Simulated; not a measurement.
C$_{2}$H$_{4}$F$_{2}$N$_{2}$, SMILES `FC1(F)NCN1`, relaxed with RKS PBE-D4/def2-SVP in the Gaussian-basis code of the program from a rough embedded geometry. The force threshold is 0.03 eV/Å; the program also tests the step.

Charge 0, multiplicity 1.

Start:

```xyz
10

F    -1.223    1.341   -0.708
C    -0.193    0.941    0.091
F     0.179    1.960    0.839
N    -0.337   -0.232    0.849
C     0.132   -0.990   -0.304
N     0.904    0.223   -0.564
H    -1.362   -0.418    0.987
H    -0.561   -1.226   -1.084
H     0.762   -1.885   -0.134
H     1.698    0.288    0.030
```

| step | energy (eV) | largest force (eV/Å) | largest move (Å) |
| --- | --- | --- | --- |
| 1 | -10532.1442 | 4.824 | 0.000 |
| 2 | -10533.0364 | 0.898 | 0.189 |
| 3 | -10533.1096 | 0.745 | 0.083 |
| 4 | -10533.1837 | 0.457 | 0.200 |
| 5 | -10533.1942 | 0.514 | 0.164 |
| 6 | -10533.2288 | 0.209 | 0.100 |
| 7 | -10533.2338 | 0.035 | 0.032 |
| 8 | -10533.2340 | 0.023 | 0.009 |

End:

```xyz
10

F    -1.101    1.738   -0.411
C    -0.172    0.924    0.183
F     0.454    1.730    1.099
N    -0.697   -0.301    0.714
C     0.193   -1.037   -0.206
N     0.708    0.247   -0.725
H    -1.710   -0.431    0.624
H    -0.326   -1.650   -0.978
H     0.944   -1.672    0.315
H     1.707    0.452   -0.615
```

Hardware: 4 threads of a server CPU on a shared host. Wall time 6 s, peak host memory 0.22 GiB.

Hardware for the timed runs behind this: 4 threads of Arm Neoverse V1 (where recorded). Some machines were shared, and the program was a development build.
